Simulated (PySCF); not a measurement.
# CH7AlSi: spin-spin couplings and electronic excitations at several levels of theory

How much do the spin-spin couplings and electronic excitations of CH7AlSi (`[AlH2][CH2][SiH3]`) depend on the level of theory, and what does each level cost?

The runs use PySCF 2.14.0, with density-fitted response routines of our own; the level of theory stands in each step. All values are computed, except where a source is named. Atoms count from 0, in the outputs and in this text.

## 1. The starting structure

10 atoms, charge 0, multiplicity 1; geometry from: GFN2-xTB. The atoms were then displaced at random by about 0.01 Å, so the start is not that level's minimum.

Bonds of the start (Å): Al0–C1 1.99, C1–Si2 1.92, Al0–H3 1.56, Al0–H4 1.57, C1–H5 1.10, C1–H6 1.10, Si2–H7 1.44, Si2–H8 1.46, Si2–H9 1.49.

## 2. Geometry optimisation at PBE0-D3(BJ)/def2-SVP

What the job is given:

```
{"job": {"xc": "PBE0", "basis": "def2-SVP", "d3": "d3bj", "grid": 1, "shake": 0.01, "kind": "geom"}, "charge": 0, "multiplicity": 1}
Al     1.757120     0.404100    -0.053600
C      0.117860    -0.731590    -0.060590
Si    -1.435680     0.117740     0.685480
H      3.232170    -0.084810     0.006310
H      1.643570     1.972630    -0.110760
H     -0.139400    -1.050650    -1.077330
H      0.325550    -1.655130     0.502090
H     -2.573100    -0.746510     0.537760
H     -1.691310     1.400330     0.042520
H     -1.186350     0.352960     2.135830
```

Launch:

```sh
> OMP_NUM_THREADS=1 python probes_run.py task.json out
```

One launch serves the whole session: the jobs run in the order shown.

Log:

```text
step   0  E = -573.72630105  max force = 0.034556
step   1  E = -573.73059901  max force = 0.004294
step   2  E = -573.73112652  max force = 0.001928
step   3  E = -573.73121414  max force = 0.000582
step   4  E = -573.73125529  max force = 0.000672
step   5  E = -573.73136239  max force = 0.001420
step   6  E = -573.73145283  max force = 0.001387
step   7  E = -573.73158987  max force = 0.001366
step   8  E = -573.73170079  max force = 0.001188
step   9  E = -573.73178032  max force = 0.001036
step  10  E = -573.73183663  max force = 0.000854
step  11  E = -573.73190819  max force = 0.000875
step  12  E = -573.73203581  max force = 0.002085
step  13  E = -573.73209231  max force = 0.004181
step  14  E = -573.73222336  max force = 0.002588
step  15  E = -573.73228577  max force = 0.000989
step  16  E = -573.73232041  max force = 0.000829
step  17  E = -573.73234962  max force = 0.000617
step  18  E = -573.73230645  max force = 0.001329
step  19  E = -573.73236522  max force = 0.000813
step  20  E = -573.73237262  max force = 0.000346
optimisation converged
```

Run time: 44 s. Hardware: 1 thread of Arm Neoverse V2, shared host; peak memory 0.37 GiB.

Step by step: (the energy doesn't fall at every step)

```tsv
step	energy from step 0 (eV)	largest force component (eV/Å)
0	0.0000	1.7769
1	-0.1170	0.2208
2	-0.1313	0.0991
3	-0.1337	0.0299
4	-0.1348	0.0346
5	-0.1377	0.0730
6	-0.1402	0.0713
7	-0.1439	0.0702
8	-0.1469	0.0611
9	-0.1491	0.0533
10	-0.1506	0.0439
11	-0.1526	0.0450
12	-0.1561	0.1072
13	-0.1576	0.2150
14	-0.1612	0.1331
15	-0.1629	0.0509
16	-0.1638	0.0426
17	-0.1646	0.0317
18	-0.1634	0.0683
19	-0.1650	0.0418
20	-0.1652	0.0178
```

Distances of close pairs at the start and the end, largest changes first:

```tsv
bond	before (Å)	after (Å)	change (Å)
Si2–H7	1.436	1.497	+0.061
C1–Si2	1.921	1.878	-0.044
Si2–H8	1.457	1.498	+0.041
Al0–C1	1.994	1.954	-0.041
Al0–H3	1.555	1.591	+0.036
Al0–H4	1.574	1.591	+0.018
C1–H5	1.096	1.105	+0.008
Si2–H9	1.490	1.498	+0.008
```

The final coordinates are the input of the step that follows.

```tsv
at the end point	value
rotational constants (GHz, main isotopes)	18.803, 2.880, 2.723
dipole moment (D)	1.01
```

## 3. J couplings: B3LYP/def2-TZVP

What the job is given:

```
{"job": {"kind": "j", "xc": "B3LYP", "basis": "def2-TZVP"}, "charge": 0, "multiplicity": 1}
Al     1.629324     0.708356    -0.121324
C      0.183763    -0.602797    -0.209428
Si    -1.323037    -0.181532     0.828639
H      2.745275     0.589368     1.006805
H      1.676442     1.904091    -1.170112
H     -0.157430    -0.709051    -1.254718
H      0.548877    -1.587826     0.132286
H     -2.405408    -1.208183     0.708306
H     -1.894640     1.139677     0.413735
H     -0.948899    -0.074361     2.275056
```

Method: B3LYP/def2-TZVP indirect spin-spin coupling, non-relativistic, gas phase.

Log:

```text
coarse grid: 8680 points
cycle   1  E = -574.2610491679  dE = -2.177e-01  |g| = 4.573e-01  |ddm| = 2.218e+00
cycle   2  E = -574.2168259876  dE =  4.422e-02  |g| = 5.889e-01  |ddm| = 7.375e-01
cycle   3  E = -574.3112402309  dE = -9.441e-02  |g| = 6.215e-02  |ddm| = 4.708e-01
cycle   4  E = -574.3124569937  dE = -1.217e-03  |g| = 1.083e-02  |ddm| = 6.368e-02
cycle   5  E = -574.3124763716  dE = -1.938e-05  |g| = 1.917e-03  |ddm| = 8.940e-03
cycle   6  E = -574.3124773211  dE = -9.495e-07  |g| = 3.893e-04  |ddm| = 2.210e-03
final grid: 72632 points
cycle   7  E = -574.3062001080  dE = -9.252e-06  |g| = 3.482e-03  |ddm| = 1.782e-02
cycle   8  E = -574.3061967374  dE =  3.371e-06  |g| = 4.893e-03  |ddm| = 5.322e-03
cycle   9  E = -574.3062028975  dE = -6.160e-06  |g| = 2.921e-04  |ddm| = 3.372e-03
cycle  10  E = -574.3062029152  dE = -1.766e-08  |g| = 4.070e-05  |ddm| = 2.091e-04
cycle  11  E = -574.3062029155  dE = -3.206e-10  |g| = 1.035e-05  |ddm| = 4.671e-05
converged SCF energy = -574.3062029155

Indirect spin-spin couplings (Hz)
  i      j    bonds     total        FC       PSO       DSO        SD
  0 Al   1 C    1     63.453    68.244    -4.870     0.080         -
  0 Al   2 Si   2     -0.057     0.472    -0.608     0.014     0.065
  0 Al   3 H    1    226.788   228.509    -1.833     0.111         -
  0 Al   4 H    1    226.859   228.581    -1.833     0.111         -
  0 Al   5 H    2    -10.169    -9.168    -0.819    -0.181         -
  0 Al   6 H    2     -9.849    -8.883    -0.783    -0.183         -
  0 Al   7 H    3     12.964    13.017     0.296    -0.350         -
  0 Al   8 H    3      0.667     0.665     0.037    -0.034         -
  0 Al   9 H    3      0.609     0.617     0.032    -0.040         -
  1 C    2 Si   1    -30.508   -31.831     2.414    -0.066    -1.025
  1 C    3 H    2     17.525    17.782    -0.022    -0.235         -
  1 C    4 H    2     17.503    17.759    -0.024    -0.232         -
  1 C    5 H    1    118.468   115.445     2.233     0.790         -
  1 C    6 H    1    118.441   115.412     2.239     0.790         -
  1 C    7 H    2      2.470     2.613     0.125    -0.268         -
  1 C    8 H    2      8.723     8.849     0.101    -0.226         -
  1 C    9 H    2      8.524     8.648     0.100    -0.225         -
  2 Si   3 H    3      0.405     0.340    -0.079     0.115     0.030
  2 Si   4 H    3      0.327     0.262    -0.082     0.119     0.028
  2 Si   5 H    2      9.489     9.264     0.276     0.124    -0.175
  2 Si   6 H    2      9.612     9.383     0.280     0.123    -0.174
  2 Si   7 H    1   -173.640  -173.864     0.603    -0.138    -0.241
  2 Si   8 H    1   -158.361  -158.457     0.466    -0.153    -0.217
  2 Si   9 H    1   -158.974  -159.073     0.471    -0.152    -0.219
  3 H    4 H    2     34.462    35.452     1.042    -2.031         -
  3 H    5 H    3      2.986     3.712     1.118    -1.844         -
  3 H    6 H    3      0.324     0.421     0.133    -0.229         -
  3 H    7 H    4     -0.268     0.163     0.618    -1.049         -
  3 H    8 H    4     -0.402    -0.066     0.446    -0.783         -
  4 H    5 H    3      0.499     0.582     0.108    -0.191         -
  4 H    6 H    3      2.771     3.485     1.109    -1.823         -
  4 H    7 H    4     -0.175     0.249     0.611    -1.035         -
  4 H    9 H    4     -0.417    -0.062     0.469    -0.824         -
  5 H    6 H    2     -9.948   -10.437     2.518    -2.030         -
  5 H    7 H    3      2.911     3.025     0.301    -0.415         -
  5 H    8 H    3      0.568     0.687     0.337    -0.456         -
  5 H    9 H    3     11.167    12.048     1.490    -2.371         -
  6 H    7 H    3      2.713     2.838     0.318    -0.442         -
  6 H    8 H    3     11.261    12.144     1.490    -2.374         -
  6 H    9 H    3      0.792     0.896     0.312    -0.416         -
  7 H    8 H    2      5.836     6.668     1.058    -1.890         -
  7 H    9 H    2      5.841     6.676     1.060    -1.895         -
  8 H    9 H    2      3.454     4.249     1.021    -1.817         -
```

Run time: 10 s. Hardware: 1 thread of Arm Neoverse V2, shared host; peak memory 0.65 GiB.

This basis has no tight s functions, so the Fermi-contact terms are rough.

A choice of the couplings up to four bonds, sorted by the number of bonds, with means over like pairs; isotopes 27Al, 13C, 1H, 29Si:

```tsv
pair	bonds	J (Hz)	Fermi contact (Hz)
Al0–H3	1	226.8	228.5
Si2–H7	1	-163.7	-163.8
C1–H5	1	118.5	115.4
Al0–C1	1	63.5	68.2
C1–Si2	1	-30.5	-31.8
H3–H4	2	34.5	35.5
C1–H3	2	17.5	17.8
Al0–H5	2	-10.0	-9.0
H5–H6	2	-9.9	-10.4
Si2–H5	2	9.6	9.3
C1–H7	2	6.6	6.7
H7–H8	2	5.0	5.9
H5–H7	3	4.9	5.3
Al0–H7	3	4.7	4.8
H3–H5	3	1.6	2.0
```

The spin-dipole term was solved for some atoms only; pairs without it lack that part.

The response was solved for the nuclei of C, H, Si alone, so couplings that need other nuclei can be missing.

Quadrupole couplings from the field gradients of the same density:

```tsv
atom	isotope	eQq/h (MHz)	η
Al0	27Al	51.0	0.02
```

## 4. Indirect couplings: B3LYP/cc-pVTZ

Same as in step 3 but for these lines:

```diff
@@ -1,2 +1,2 @@
-{"job": {"kind": "j", "xc": "B3LYP", "basis": "def2-TZVP"}, "charge": 0, "multiplicity": 1}
+{"job": {"kind": "j", "xc": "B3LYP", "basis": "cc-pVTZ"}, "charge": 0, "multiplicity": 1}
 Al     1.629324     0.708356    -0.121324
```

Level: B3LYP/cc-pVTZ indirect spin-spin coupling, non-relativistic, gas phase.

Log:

```text
coarse grid: 8680 points
cycle   1  E = -574.2499573278  dE = -2.082e-01  |g| = 4.584e-01  |ddm| = 5.784e+00
cycle   2  E = -574.2054920746  dE =  4.447e-02  |g| = 5.889e-01  |ddm| = 1.776e+00
cycle   3  E = -574.3004679641  dE = -9.498e-02  |g| = 6.304e-02  |ddm| = 1.036e+00
cycle   4  E = -574.3017453355  dE = -1.277e-03  |g| = 9.795e-03  |ddm| = 1.360e-01
cycle   5  E = -574.3017652386  dE = -1.990e-05  |g| = 1.851e-03  |ddm| = 2.056e-02
cycle   6  E = -574.3017662882  dE = -1.050e-06  |g| = 4.358e-04  |ddm| = 5.176e-03
final grid: 72632 points
cycle   7  E = -574.3077995600  dE = -1.329e-05  |g| = 3.548e-03  |ddm| = 4.366e-02
cycle   8  E = -574.3077959845  dE =  3.576e-06  |g| = 5.035e-03  |ddm| = 1.385e-02
cycle   9  E = -574.3078025328  dE = -6.548e-06  |g| = 2.640e-04  |ddm| = 8.417e-03
cycle  10  E = -574.3078025486  dE = -1.574e-08  |g| = 4.398e-05  |ddm| = 4.549e-04
cycle  11  E = -574.3078025490  dE = -4.418e-10  |g| = 1.202e-05  |ddm| = 1.073e-04
converged SCF energy = -574.3078025490

Indirect spin-spin couplings (Hz)
  i      j    bonds     total        FC       PSO       DSO        SD
  0 Al   1 C    1     61.205    65.962    -4.836     0.079         -
  0 Al   2 Si   2      0.747     1.236    -0.569     0.014     0.066
  0 Al   3 H    1    218.056   220.102    -2.156     0.111         -
  0 Al   4 H    1    218.097   220.142    -2.155     0.111         -
  0 Al   5 H    2     -9.824    -9.030    -0.609    -0.185         -
  0 Al   6 H    2     -9.523    -8.763    -0.573    -0.187         -
  0 Al   7 H    3     13.800    13.837     0.314    -0.351         -
  0 Al   8 H    3      0.852     0.802     0.086    -0.035         -
  0 Al   9 H    3      0.787     0.747     0.081    -0.041         -
  1 C    2 Si   1    -26.700   -28.017     2.394    -0.067    -1.010
  1 C    3 H    2     15.947    16.262    -0.080    -0.235         -
  1 C    4 H    2     15.907    16.221    -0.081    -0.233         -
  1 C    5 H    1    112.374   109.269     2.336     0.769         -
  1 C    6 H    1    112.382   109.270     2.343     0.769         -
  1 C    7 H    2      1.831     2.015     0.084    -0.269         -
  1 C    8 H    2      7.703     7.863     0.067    -0.227         -
  1 C    9 H    2      7.509     7.668     0.067    -0.226         -
  2 Si   3 H    3      0.458     0.372    -0.057     0.115     0.028
  2 Si   4 H    3      0.378     0.292    -0.059     0.119     0.027
  2 Si   5 H    2      9.414     9.201     0.267     0.125    -0.179
  2 Si   6 H    2      9.542     9.325     0.271     0.124    -0.179
  2 Si   7 H    1   -161.745  -162.289     0.610    -0.134     0.069
  2 Si   8 H    1   -146.567  -147.032     0.513    -0.149     0.101
  2 Si   9 H    1   -147.125  -147.591     0.516    -0.148     0.098
  3 H    4 H    2     33.834    35.212     0.659    -2.037         -
  3 H    5 H    3      2.872     3.765     0.957    -1.850         -
  3 H    6 H    3      0.342     0.455     0.120    -0.232         -
  3 H    7 H    4     -0.397     0.157     0.496    -1.050         -
  3 H    8 H    4     -0.511    -0.068     0.342    -0.784         -
  4 H    5 H    3      0.525     0.621     0.098    -0.194         -
  4 H    6 H    3      2.656     3.534     0.951    -1.829         -
  4 H    7 H    4     -0.299     0.246     0.492    -1.037         -
  4 H    9 H    4     -0.530    -0.064     0.359    -0.825         -
  5 H    6 H    2     -9.521   -10.334     2.888    -2.076         -
  5 H    7 H    3      2.924     3.042     0.302    -0.420         -
  5 H    8 H    3      0.565     0.685     0.341    -0.462         -
  5 H    9 H    3     11.209    12.234     1.354    -2.379         -
  6 H    7 H    3      2.718     2.850     0.316    -0.448         -
  6 H    8 H    3     11.299    12.328     1.353    -2.382         -
  6 H    9 H    3      0.798     0.901     0.319    -0.422         -
  7 H    8 H    2      5.288     6.355     0.833    -1.900         -
  7 H    9 H    2      5.292     6.362     0.835    -1.905         -
  8 H    9 H    2      2.923     3.938     0.812    -1.826         -
```

Run time: 15 s. Hardware: 1 thread of Arm Neoverse V2, shared host; peak memory 0.76 GiB.

The basis is not made for couplings: without tight functions at the nuclei these values are rough.

Key values: J(Al0,H3) 218.1 Hz, J(Si2,H7) -151.8 Hz, J(C1,H5) 112.4 Hz (means over like pairs).

## 5. Indirect couplings: B3LYP/6-31G*

Same as in step 4 but for these lines:

```diff
@@ -1,2 +1,2 @@
-{"job": {"kind": "j", "xc": "B3LYP", "basis": "cc-pVTZ"}, "charge": 0, "multiplicity": 1}
+{"job": {"kind": "j", "xc": "B3LYP", "basis": "6-31G*"}, "charge": 0, "multiplicity": 1}
 Al     1.629324     0.708356    -0.121324
```

With the program's defaults for keys left out, this is: B3LYP/6-31G* indirect spin-spin coupling, non-relativistic, gas phase.

Log:

```text
coarse grid: 8680 points
cycle   1  E = -574.2222458749  dE = -1.998e-01  |g| = 4.290e-01  |ddm| = 2.482e+00
cycle   2  E = -574.1820706209  dE =  4.018e-02  |g| = 5.524e-01  |ddm| = 8.642e-01
cycle   3  E = -574.2707423741  dE = -8.867e-02  |g| = 4.770e-02  |ddm| = 5.714e-01
cycle   4  E = -574.2715922050  dE = -8.498e-04  |g| = 5.516e-03  |ddm| = 7.410e-02
cycle   5  E = -574.2716041816  dE = -1.198e-05  |g| = 1.308e-03  |ddm| = 1.074e-02
cycle   6  E = -574.2716048397  dE = -6.580e-07  |g| = 1.699e-04  |ddm| = 2.263e-03
final grid: 72632 points
cycle   7  E = -574.2278652428  dE = -1.833e-06  |g| = 3.282e-03  |ddm| = 7.085e-03
cycle   8  E = -574.2278617404  dE =  3.502e-06  |g| = 4.833e-03  |ddm| = 7.263e-03
cycle   9  E = -574.2278682511  dE = -6.511e-06  |g| = 6.441e-05  |ddm| = 4.361e-03
cycle  10  E = -574.2278682526  dE = -1.526e-09  |g| = 2.521e-05  |ddm| = 1.392e-04
cycle  11  E = -574.2278682528  dE = -2.212e-10  |g| = 5.722e-06  |ddm| = 4.061e-05
converged SCF energy = -574.2278682528

Indirect spin-spin couplings (Hz)
  i      j    bonds     total        FC       PSO       DSO        SD
  0 Al   1 C    1     81.110    84.826    -3.795     0.079         -
  0 Al   2 Si   2     -0.011     0.322    -0.397     0.014     0.050
  0 Al   3 H    1    230.334   231.869    -1.676     0.141         -
  0 Al   4 H    1    230.337   231.876    -1.679     0.141         -
  0 Al   5 H    2     -8.828    -7.932    -0.718    -0.178         -
  0 Al   6 H    2     -8.606    -7.737    -0.688    -0.180         -
  0 Al   7 H    3     12.327    12.475     0.200    -0.348         -
  0 Al   8 H    3      0.442     0.458     0.016    -0.033         -
  0 Al   9 H    3      0.402     0.428     0.012    -0.038         -
  1 C    2 Si   1    -45.108   -45.962     1.773    -0.067    -0.852
  1 C    3 H    2     15.987    16.310    -0.092    -0.231         -
  1 C    4 H    2     15.942    16.264    -0.093    -0.228         -
  1 C    5 H    1    134.073   131.419     1.826     0.828         -
  1 C    6 H    1    134.012   131.353     1.831     0.828         -
  1 C    7 H    2      1.575     1.772     0.064    -0.261         -
  1 C    8 H    2      7.080     7.258     0.042    -0.219         -
  1 C    9 H    2      6.890     7.067     0.041    -0.218         -
  2 Si   3 H    3      0.329     0.221    -0.033     0.113     0.027
  2 Si   4 H    3      0.251     0.142    -0.035     0.118     0.026
  2 Si   5 H    2      9.221     8.952     0.308     0.120    -0.159
  2 Si   6 H    2      9.330     9.058     0.311     0.119    -0.158
  2 Si   7 H    1   -184.735  -184.945     0.751    -0.164    -0.377
  2 Si   8 H    1   -172.410  -172.570     0.687    -0.177    -0.350
  2 Si   9 H    1   -173.041  -173.203     0.692    -0.177    -0.353
  3 H    4 H    2     34.805    36.604     0.183    -1.982         -
  3 H    5 H    3      2.674     3.939     0.558    -1.824         -
  3 H    6 H    3      0.200     0.432    -0.019    -0.213         -
  3 H    7 H    4     -0.608     0.151     0.279    -1.037         -
  3 H    8 H    4     -0.687    -0.084     0.167    -0.770         -
  4 H    5 H    3      0.391     0.601    -0.034    -0.175         -
  4 H    6 H    3      2.470     3.717     0.555    -1.802         -
  4 H    7 H    4     -0.506     0.241     0.277    -1.024         -
  4 H    9 H    4     -0.713    -0.081     0.178    -0.811         -
  5 H    6 H    2    -13.559   -13.356     1.766    -1.969         -
  5 H    7 H    3      2.939     3.237     0.095    -0.393         -
  5 H    8 H    3      0.469     0.774     0.126    -0.432         -
  5 H    9 H    3     10.967    12.483     0.829    -2.344         -
  6 H    7 H    3      2.725     3.041     0.105    -0.421         -
  6 H    8 H    3     11.062    12.581     0.828    -2.347         -
  6 H    9 H    3      0.708     0.990     0.111    -0.392         -
  7 H    8 H    2      4.348     5.924     0.250    -1.826         -
  7 H    9 H    2      4.364     5.942     0.251    -1.830         -
  8 H    9 H    2      1.831     3.339     0.242    -1.751         -
```

Run time: 3.5 s. Hardware: 1 thread of Arm Neoverse V2, shared host; peak memory 0.5 GiB.

The basis is not made for couplings: without tight functions at the nuclei these values are rough.

This run: J(Al0,H3) 230.3 Hz, J(Si2,H7) -176.7 Hz, J(C1,H5) 134.0 Hz (means over like pairs).

## 6. TDDFT and polarisability: HF/def2-SVPD

Same as in step 5 but for these lines:

```diff
@@ -1,2 +1,2 @@
-{"job": {"kind": "j", "xc": "B3LYP", "basis": "6-31G*"}, "charge": 0, "multiplicity": 1}
+{"job": {"kind": "uv", "xc": "HF", "basis": "def2-SVPD", "ip": true}, "charge": 0, "multiplicity": 1}
 Al     1.629324     0.708356    -0.121324
```

Method: TDDFT HF/def2-SVPD, vertical, gas phase, core orbitals frozen in the response.

Log:

```text
final grid: 72632 points
cycle   1  E = -572.5509724618  dE = -2.706e-01  |g| = 2.747e-01  |ddm| = 2.880e+00
cycle   2  E = -572.5867164535  dE = -3.574e-02  |g| = 6.833e-02  |ddm| = 5.701e-01
cycle   3  E = -572.5897005932  dE = -2.984e-03  |g| = 1.843e-02  |ddm| = 2.799e-01
cycle   4  E = -572.5898374927  dE = -1.369e-04  |g| = 4.424e-03  |ddm| = 5.048e-02
cycle   5  E = -572.5898475347  dE = -1.004e-05  |g| = 1.219e-03  |ddm| = 1.352e-02
cycle   6  E = -572.5898486173  dE = -1.083e-06  |g| = 3.222e-04  |ddm| = 4.263e-03
cycle   7  E = -572.5898487164  dE = -9.915e-08  |g| = 8.073e-05  |ddm| = 1.139e-03
cycle   8  E = -572.5898487229  dE = -6.482e-09  |g| = 1.790e-05  |ddm| = 3.131e-04
cycle   9  E = -572.5898487233  dE = -4.120e-10  |g| = 4.810e-06  |ddm| = 7.249e-05
converged SCF energy = -572.5898487233

Static polarisability (au): isotropic 64.807, principal 59.055 60.958 74.408

Singlet excitations
state   eV       nm        f      main configurations
  1   6.3867    194.1   0.01139   H->L 0.86
  2   6.4382    192.6   0.00006   H-1->L 0.91
  3   8.2030    151.1   0.13663   H->L+1 0.40, H->L+2 0.30, H->L+3 0.15
  4   8.5980    144.2   0.01587   H-2->L 0.71
  5   8.8365    140.3   0.04049   H-1->L+2 0.45, H-1->L+6 0.14, H-1->L+1 0.10
  6   9.0259    137.4   0.05079   H->L+4 0.34, H->L+3 0.34, H->L+2 0.16
  7   9.0679    136.7   0.11274   H-1->L+1 0.62, H-1->L+2 0.10
  8   9.1472    135.5   0.02553   H-3->L 0.49, H-3->L+1 0.14
  9   9.3286    132.9   0.25377   H->L+1 0.41, H->L+2 0.25
 10   9.4532    131.2   0.19336   H-1->L+4 0.49, H-1->L+3 0.22, H-1->L+1 0.09

Triplet excitations (Tamm-Dancoff, eV): 5.5720 5.7757 7.4178 7.5775
Vertical ionisation energy (delta-SCF) = 9.4666 eV
```

Run time: 5.2 s. Hardware: 1 thread of Arm Neoverse V2, shared host; peak memory 0.5 GiB.

Frontier orbitals and where they lie:

```tsv
orbital	eV	atoms
HOMO−3	-12.74	Si2 38 %, H9 24 %, H8 24 %
HOMO−2	-12.43	C1 32 %, Si2 31 %, H8 11 %
HOMO−1	-11.57	Al0 39 %, H3 28 %, H4 28 %
HOMO	-11.04	C1 40 %, Al0 21 %, Si2 11 %
LUMO	1.22	Al0 58 %, Si2 10 %, H3 9 %
LUMO+1	1.73	Al0 77 %, Si2 6 %
LUMO+2	2.63	Al0 35 %, Si2 21 %, C1 13 %
```

With each of the 10 states as a Gaussian band of 0.4 eV half-width at 1/e, the curve within the window shown has maxima at 194 nm (ε 460), 150 nm (ε 6,100), 133 nm (ε 23,000) L/(mol cm). Beyond the last state computed it falls off for lack of states. The curve at chosen wavelengths:

```csv
nm,ε (L/mol/cm)
127,8222
130,17705
134,22680
137,17946
141,9567
144,6327
148,5950
151,5992
155,4287
158,2462
162,807
165,272
169,50
172,18
176,34
179,78
183,185
186,289
190,414
193,460
197,437
200,369
204,251
207,170
211,89
214,50
```

Further results of this job:

```tsv
property	computed
dipole moment (D)	1.02
polarisability (Å³)	9.60
HOMO–LUMO gap (eV)	12.26
−ε(HOMO) (eV)	11.04
```

(Part 1 of 2 ends here.)
